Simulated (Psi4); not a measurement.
# SiNH4O (SMILES N[SiH]O) at UB2PLYP/6-311+G(d,p) (density fitting, density fitting for correlation, sweep point 8)

Aim: the vertical ionisation energy of SiNH4O at UB2PLYP/6-311+G** (density fitting, density fitting for correlation, sweep point 8), from 2 runs. Input form: a Python script.

Program for the calculation: Psi4 1.11.

4 further runs of the same task are left out: 4 set aside as unsound or not needed.

## Step 1: The system as given

The species is SiNH4O (7 atoms), meant as a doublet with charge 0. SMILES: `N[SiH]O`. Geometry: relaxed at PBE0-D4/def2-TZVP. This is one conformer, not always the lowest.

Bond lengths: N1–Si2 1.723 Å, Si2–O3 1.649 Å, N1–H4 1.008 Å, N1–H5 1.009 Å, Si2–H6 1.500 Å, O3–H7 0.961 Å. Angles: N1–Si2–O3 109.4°, N1–Si2–H6 104.3°, O3–Si2–H6 112.7°, Si2–N1–H4 120.5°, Si2–N1–H5 118.7°, Si2–O3–H7 115.8°, H4–N1–H5 110.8°.

## Step 2: A single-point energy at UB2PLYP/6-311+G(d,p) (density fitting, density fitting for correlation, sweep point 8)

h4nosi.py

```python
import psi4

psi4.set_memory(1600000000)
psi4.set_num_threads(1)
psi4.core.set_output_file('output.dat', False)

geom = psi4.geometry("""
0 2
N     -1.31317068     1.03613683    -1.08697047
Si     0.55387873     0.30046645     1.47644302
O      3.06683653    -1.27065185     0.51079297
H     -0.67255353     2.20738909    -2.44681739
H     -3.18570030     1.27216363    -0.81806244
H     -1.13213492    -1.25080972     3.14582708
H      2.79849542    -2.42338478    -0.86738429
units bohr
symmetry c1
""")

psi4.set_options({
    'basis': '6-311+G**',
    'reference': 'uks',
    'puream': True,
    'scf_type': 'df',
    'num_frozen_docc': 7,
    'dft_radial_points': 250,
    'dft_spherical_points': 1202,
    'maxiter': 150,
})

energy_value = psi4.energy("b2plyp")
print(f'b2plyp energy: {energy_value:.10f} Eh')
```

Command:

```bash
$ python h4nosi.py
```

output.dat:

```text
[...]
  Running in c1 symmetry.
[...]
  Nuclear repulsion =  111.033668838006434
[...]
  Multiplicity = 2
[...]
  Nalpha       = 17
  Nbeta        = 16
[...]
    Number of basis functions: 98
[...]
   @DF-UKS iter   1:  -421.24550912477019   -4.00001e-01   9.10811e-03 ADIIS/DIIS
[...]
   @DF-UKS iter   9:  -421.54527971667289   -6.19086e-08   6.33983e-07 DIIS
[...]
   @S^2 Observed:                7.528377888E-01
[...]
    Orbital Energies [Eh]
    ---------------------
    Alpha Occupied:
       1A    -67.248754     2A    -19.723150     3A    -14.828614
       4A     -5.650547     5A     -3.908632     6A     -3.904204
       7A     -3.902847     8A     -1.148764     9A     -0.986069
      10A     -0.643518    11A     -0.579810    12A     -0.560926
      13A     -0.462271    14A     -0.443590    15A     -0.401800
      16A     -0.368826    17A     -0.242323
    Alpha Virtual:
      18A      0.019438    19A      0.033152    20A      0.048757
      21A      0.058917    22A      0.106739    23A      0.111088
      24A      0.130420    25A      0.140360    26A      0.159571
[...]
  @DF-UKS Final Energy:  -421.54527971667289
   => Energetics <=
    Nuclear Repulsion Energy =            111.0336688380064345
    One-Electron Energy =                -802.5077584625983036
    Two-Electron Energy =                 288.0906733683636958
    DFT Exchange-Correlation Energy =     -18.1618634604446676
    Empirical Dispersion Energy =           0.0000000000000000
    VV10 Nonlocal Energy =                  0.0000000000000000
    Total Energy =                       -421.5452797166728942
[...]
 Multipole Moments:
 ------------------------------------------------------------------------------------
     Multipole            Electronic (a.u.)      Nuclear  (a.u.)        Total (a.u.)
 ------------------------------------------------------------------------------------
 L = 1.  Multiply by 2.5417464519 to convert [e a0] to [Debye]
 Dipole X            :          1.7961983           -2.4866306           -0.6904324
 Dipole Y            :          0.3851006           -0.1750497            0.2100508
 Dipole Z            :          0.9577329           -1.5405283           -0.5827954
 Magnitude           :                                                    0.9276145
[...]
```

On the terminal:

```text
b2plyp energy: -421.7019450027 Eh
```

Run time: 72 s. Hardware: 1 thread of Intel Xeon Platinum 8488C (Sapphire Rapids), shared host; peak memory 1.5 GiB.

## Step 3: The singlet cation

calc.py

```python
import psi4

psi4.set_memory('1600 MB')
psi4.set_num_threads(1)
psi4.set_output_file('run.log', False)

geom = psi4.geometry("""
1 1
N     -1.31317068     1.03613683    -1.08697047
Si     0.55387873     0.30046645     1.47644302
O      3.06683653    -1.27065185     0.51079297
H     -0.67255353     2.20738909    -2.44681739
H     -3.18570030     1.27216363    -0.81806244
H     -1.13213492    -1.25080972     3.14582708
H      2.79849542    -2.42338478    -0.86738429
units au
symmetry c1
""")

psi4.set_options({
    'basis': '6-311+G**',
    'puream': True,
    'scf_type': 'df',
    'num_frozen_docc': 7,
    'dft_radial_points': 250,
    'dft_spherical_points': 1202,
})

E, wfn = psi4.energy('b2plyp', return_wfn=True)
print(f'total energy {E:.8f} hartree = {E * 27.211386:.5f} eV')
```

Command:

```bash
$ python calc.py
```

run.log:

```text
[...]
  Running in c1 symmetry.
[...]
  Nuclear repulsion =  111.033668838006434
[...]
  Multiplicity = 1
[...]
  Nalpha       = 16
  Nbeta        = 16
[...]
    Number of basis functions: 98
[...]
   @DF-RKS iter   1:  -420.98058680506028   -1.35079e-01   8.62195e-03 ADIIS/DIIS
[...]
   @DF-RKS iter   9:  -421.25865076421150   -2.05563e-08   3.09704e-07 DIIS
[...]
    Orbital Energies [Eh]
    ---------------------
    Doubly Occupied:
       1A    -67.557436     2A    -19.958446     3A    -15.089559
       4A     -5.954213     5A     -4.211684     6A     -4.207358
       7A     -4.206363     8A     -1.377812     9A     -1.227400
      10A     -0.879196    11A     -0.817910    12A     -0.798285
      13A     -0.702617    14A     -0.670117    15A     -0.630541
      16A     -0.591687
[...]
  @DF-RKS Final Energy:  -421.25865076421150
   => Energetics <=
    Nuclear Repulsion Energy =            111.0336688380064345
    One-Electron Energy =                -793.9178179991747584
    Two-Electron Energy =                 279.6326007176122630
    DFT Exchange-Correlation Energy =     -18.0071023206553953
    Empirical Dispersion Energy =           0.0000000000000000
    VV10 Nonlocal Energy =                  0.0000000000000000
    Total Energy =                       -421.2586507642114952
[...]
 Multipole Moments:
 ------------------------------------------------------------------------------------
     Multipole            Electronic (a.u.)      Nuclear  (a.u.)        Total (a.u.)
 ------------------------------------------------------------------------------------
 L = 1.  Multiply by 2.5417464519 to convert [e a0] to [Debye]
 Dipole X            :          1.4757481           -2.4866306           -1.0108825
 Dipole Y            :          0.9139600           -0.1750497            0.7389103
 Dipole Z            :          1.6502213           -1.5405283            0.1096930
 Magnitude           :                                                    1.2569425
[...]
```

Standard output:

```text
total energy -421.41867172 hartree = -11467.38614 eV
```

Wall time 47 s (1 thread of Intel Xeon Platinum 8488C (Sapphire Rapids), shared host); peak memory 1.5 GiB.

## Step 4: What came out

At UB2PLYP/6-311+G** (density fitting, density fitting for correlation, sweep point 8), 7 core orbitals frozen:

```
                                                                quantity          value
                                            doublet SiNH4O: total energy  -421.70195 Eh
doublet SiNH4O: HOMO energy (SCF part's orbitals) (highest over α and β)       -6.59 eV
 doublet SiNH4O: LUMO energy (SCF part's orbitals) (lowest over α and β)       -0.70 eV
                                                    doublet SiNH4O: ⟨S²⟩          0.753
                                            singlet cation: total energy  -421.41867 Eh
                       singlet cation: HOMO energy (SCF part's orbitals)      -16.10 eV
                       singlet cation: LUMO energy (SCF part's orbitals)       -8.89 eV
                     singlet cation: HOMO–LUMO gap (SCF part's orbitals)        7.22 eV
                      vertical ionisation energy (to the singlet cation)       7.708 eV
```

Removing an electron at fixed nuclei costs 7.71 eV (744 kJ/mol). Only the singlet of the ionised species was computed; a triplet could lie lower.
